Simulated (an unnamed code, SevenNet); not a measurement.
# Equilibrium lattice constant a of Se (R-3, No. 148) at several levels of theory

The crystal is built of Se₆ rings, and a is given for the hexagonal cell. No measured value is used here.

```
level (code)           value (Å)
---------------------  ---------
SevenNet-0 (SevenNet)     12.126
LDA (unnamed code)              10.600
PBE (unnamed code)              11.048
PBEsol (unnamed code)           10.701
PBE-D3(BJ) (unnamed code)       10.855
PBE-D4 (unnamed code)           10.865
```

SevenNet-0: the cell moved over 20 % in volume from its start. LDA, PBE, PBEsol: the cell comes from a level without a dispersion term, which matters for the spacing of layers, chains or molecules. PBE's cell stretches mostly along c (5.62 Å, against 4.44 Å for PBE-D3(BJ)), so a alone understates its expansion. The unnamed code's density-functional and Hartree–Fock values are scalar-relativistic unless marked +SOC, with PAW data made under PBE.

Machine-learned potentials (SevenNet-0) are trained on DFT data, which may include these solids.

The unnamed code is an electronic-structure program.
